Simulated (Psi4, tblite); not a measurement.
Interaction energy at the lowest point of the other level's approach curve of weakly bound pairs, at GFN2-xTB and at SAPT0.

Values in kJ/mol, from Psi4 and tblite. Where two bases are given, the first is that of GFN2-xTB. SAPT0 is a level with its own limits. The orientations were chosen at GFN2-xTB, which favours that level's own wells.

```json
[
 {"system": "CF.[SiH3]Cl singlet", "basis": "— / jun-cc-pVDZ", "GFN2-xTB": "-8.9", "SAPT0": "-7.8", "GFN2-xTB − SAPT0": "-1.1"},
 {"system": "CC(C)=O.[GeH4] singlet", "basis": "— / jun-cc-pVDZ", "GFN2-xTB": "-24.3", "SAPT0": "-7.3", "GFN2-xTB − SAPT0": "-17.0"},
 {"system": "CBr.FB(F)F singlet", "basis": "— / jun-cc-pVDZ", "GFN2-xTB": "-11.3", "SAPT0": "-8.6", "GFN2-xTB − SAPT0": "-2.7"},
 {"system": "[GeH4].[SeH2] singlet", "basis": "— / jun-cc-pVDZ", "GFN2-xTB": "-4.5", "SAPT0": "-1.4", "GFN2-xTB − SAPT0": "-3.0"},
 {"system": "F[Si](F)(F)F.[SiH4] singlet", "basis": "— / jun-cc-pVDZ", "GFN2-xTB": "-6.2", "SAPT0": "-0.5", "GFN2-xTB − SAPT0": "-5.7"},
 {"system": "[SiH3][SiH3].c1ccncc1 singlet", "basis": "— / jun-cc-pVDZ", "GFN2-xTB": "-12.3", "SAPT0": "-12.2", "GFN2-xTB − SAPT0": "-0.1"},
 {"system": "O=S=O.O[SiH3] singlet", "basis": "— / jun-cc-pVDZ", "GFN2-xTB": "-36.7", "SAPT0": "-21.1", "GFN2-xTB − SAPT0": "-15.6"},
 {"system": "CBr.Cl singlet", "basis": "— / jun-cc-pVDZ", "GFN2-xTB": "-12.4", "SAPT0": "-10.6", "GFN2-xTB − SAPT0": "-1.7"},
 {"system": "Br.C singlet", "basis": "— / jun-cc-pVDZ", "GFN2-xTB": "-3.7", "SAPT0": "-1.5", "GFN2-xTB − SAPT0": "-2.2"},
 {"system": "N#N.[SiH3]Cl singlet", "basis": "— / jun-cc-pVDZ", "GFN2-xTB": "-3.4", "SAPT0": "-1.5", "GFN2-xTB − SAPT0": "-2.0"},
 {"system": "C.CC singlet", "basis": "— / jun-cc-pVDZ", "GFN2-xTB": "-2.6", "SAPT0": "-1.5", "GFN2-xTB − SAPT0": "-1.2"},
 {"system": "C=O.O=S=O singlet", "basis": "— / jun-cc-pVDZ", "GFN2-xTB": "-37.8", "SAPT0": "-27.3", "GFN2-xTB − SAPT0": "-10.5"},
 {"system": "C#C.O=C=S singlet", "basis": "— / jun-cc-pVDZ", "GFN2-xTB": "-5.9", "SAPT0": "-6.0", "GFN2-xTB − SAPT0": "0.0"},
 {"system": "ClB(Cl)Cl.FC(F)F singlet", "basis": "— / jun-cc-pVDZ", "GFN2-xTB": "-7.5", "SAPT0": "-4.0", "GFN2-xTB − SAPT0": "-3.5"}
]
```

### Question
What do these rows say about the size and sign of the difference from SAPT0?

### Answer
The mean difference from SAPT0 is -4.7 kJ/mol (median -2.5) and the mean absolute one 4.7 kJ/mol (median 2.5); GFN2-xTB lies above in 1 and below in 13 of 14 cases. It is closest for C#C.O=C=S singlet (0.0), [SiH3][SiH3].c1ccncc1 singlet (-0.1), CF.[SiH3]Cl singlet (-1.1) and furthest off for CC(C)=O.[GeH4] singlet (-17.0), O=S=O.O[SiH3] singlet (-15.6), C=O.O=S=O singlet (-10.5).
